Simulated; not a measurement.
in.yaml

```yaml
crystal:
  periodic: [false, false, false]
  atoms:
    - {symbol: B, position_ang: [0.000000, 0.084416, 0.783587]}
    - {symbol: C, position_ang: [0.000000, -0.120961, -0.584032]}
    - {symbol: H, position_ang: [0.000000, 0.535945, -1.445249]}
basis:
  gaussian: {orbitals: 6-31G}
magnetization: {spin_polarized: false}
correlation: {method: ccsdtq, electrons: outside_noble_gas}
```

```sh
$ dft run in.yaml --threads 1 --pin off --events-out ev --progress --plain --max-ram 2393MiB
```

Log:

```
452 factors; integrals over basis functions are off by at most 1.8e-7 eV
mean field evaluation 1: about -1706.7780 eV, gradient 2.6e1 eV
mean field evaluation 2: about -1706.7805 eV, gradient 2.6e1 eV
mean field evaluation 4: about -1709.5465 eV, gradient 3.1e0 eV
mean field evaluation 8: about -1709.7757 eV, gradient 3.8e-1 eV
mean field evaluation 16: about -1707.0405 eV, gradient 2.9e1 eV
mean field evaluation 32: about -1709.4640 eV, gradient 1.5e0 eV
mean field evaluation 64: about -1706.6142 eV, gradient 2.8e1 eV
mean field evaluation 96: about -1709.3546 eV, gradient 3.1e0 eV
mean field evaluation 128: about -1709.7735 eV, gradient 8.5e-1 eV
mean field -1709.78261854 eV, -62.8333522990 hartree, gradient 1.4e-6 eV, S^2 0.000000; 8 other end points of the search recorded, 0 dependent functions left out; unrestricted orbitals would lower it
mean field evaluation 160: about -1712.2820 eV, gradient 3.8e-3 eV
determinant -1709.78261854 eV, -62.8333522990 hartree, with singles and doubles -1715.11472895 eV, -63.0293037426 hartree
determinant -1709.40919397 eV, -62.8196291993 hartree, with singles and doubles -1712.96769067 eV, -62.9504015409 hartree
determinant -1707.58837374 eV, -62.7527152899 hartree, with singles and doubles -1714.13257273 eV, -62.9932101671 hartree
...
unrestricted determinant -1712.28203194 eV, -62.9252040473 hartree, S^2 1.3236
2 core orbitals not correlated: weight in the atoms' cores, before any rotation towards them, 1.000 or more for the frozen orbitals, at most 0.000 for the correlated occupied ones
reference -1709.78261854 eV, -62.8333522990 hartree; 4, 4 occupied and 14, 14 virtual orbitals, 452 factors
second order -4.06967971 eV of doubles, -0.00000000 eV of singles
...
cycle  16  -5.79415719 eV  change    3.4e-4 eV  update   1.6e-4
cycle  17  -5.79423791 eV  change   -8.1e-5 eV  update   1.1e-4
cycle  18  -5.79430643 eV  change   -6.9e-5 eV  update   6.4e-5
cycle  19  -5.79428224 eV  change    2.4e-5 eV  update   3.1e-5
cycle  20  -5.79427679 eV  change    5.4e-6 eV  update   1.6e-5
cycle  21  -5.79427683 eV  change   -3.8e-8 eV  update   8.1e-6
cycle  22  -5.79427231 eV  change    4.5e-6 eV  update   3.8e-6
cycle  23  -5.79427414 eV  change   -1.8e-6 eV  update   1.2e-6
cycle  24  -5.79427483 eV  change   -7.0e-7 eV  update   6.7e-7
cycle  25  -5.79427478 eV  change    5.3e-8 eV  update   4.5e-7
WARN: these amplitudes may be one of several solutions (largest doubles amplitude 0.53, level shift 0.00 eV)
Total energy: -1715.57689332 eV, -63.0462879696 hartree
```

The T1 diagnostic is 0.092.

For the same geometry and basis full CI lies 3.4 meV lower. By full CI's occupations no single determinant describes the state well. The program flagged this run's energy as in doubt. RHF is unstable: UHF (⟨S²⟩ = 1.32) lies 2.50 eV below the lowest RHF solution. Higher spins weren't run at this geometry and may lie near or lower.

Ran on 1 thread of INTEL XEON PLATINUM 8581C, shared host: 6 s wall, 0.15 GiB peak host memory.

Hardware used for the timed run behind this: one thread of Intel Xeon Platinum 8581C. The machine was shared, and the program was a development build.
